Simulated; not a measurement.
Program: an electronic-structure code.

Input file:

```yaml
crystal:
  periodic: [false, false, false]
  atoms:
    - { symbol: Si, position_ang: [-0.018558, 0.028583, -0.153754] }
    - { symbol: H, position_ang: [-0.017197, 0.023168, 1.387763] }
    - { symbol: H, position_ang: [1.402598, 0.033542, -0.638471] }
    - { symbol: F, position_ang: [-0.775991, 1.335381, -0.706326] }
    - { symbol: H, position_ang: [-0.725412, -1.202188, -0.64382] }
    - { symbol: Si, position_ang: [0.051202, -0.079178, 3.721022] }
    - { symbol: H, position_ang: [-0.772039, -1.200605, 4.291994] }
    - { symbol: H, position_ang: [1.42596, -0.070857, 4.330889] }
    - { symbol: H, position_ang: [-0.630364, 1.238153, 3.961001] }
magnetization:
  spin_polarized: true
  initial_magnetization: 1
basis:
  gaussian: { orbitals: "6-31G*" }
hamiltonian:
  xc: lda
neb:
  order_check: false
  images: 4
  f_tol: 0.03
  max_iterations: 8
  climbing: false
  final_atoms:
    - { symbol: Si, position_ang: [-0.20558477, 0.24616335, -0.01218244] }
    - { symbol: H, position_ang: [-0.59497545, 0.79594391, 2.07419374] }
    - { symbol: H, position_ang: [1.16215738, 0.79402489, 0.31841674] }
    - { symbol: F, position_ang: [-0.31245304, 0.0983527, -1.61894964] }
    - { symbol: H, position_ang: [-0.34896804, -1.13712677, 0.5839922] }
    - { symbol: Si, position_ang: [-0.06410095, 0.01103396, 3.27241993] }
    - { symbol: H, position_ang: [-1.03814796, -1.08179299, 3.58597649] }
    - { symbol: H, position_ang: [1.26972172, -0.56783619, 2.91272129] }
  initial_path: idpp
```

Run as:

```bash
$ dft run input.yaml --threads 1 --pin off --max-ram 2048MiB --backend cpu --events-out ev --progress --plain --runs-dir out
```

**Question.** Does this input run?

**Answer.** The input was rejected before any iteration.

```
Error: invalid value for `neb.final_atoms`: lists 8 atoms but crystal.atoms has 9 — the final endpoint must contain the same atoms in the same order
```

Time and hardware: the LDA/6-31G* path search behind this (9 atoms in its input) lasted 0.02 s of wall time on one thread of Intel Xeon 6975P-C (Granite Rapids). The host was shared, and the program was a development build.
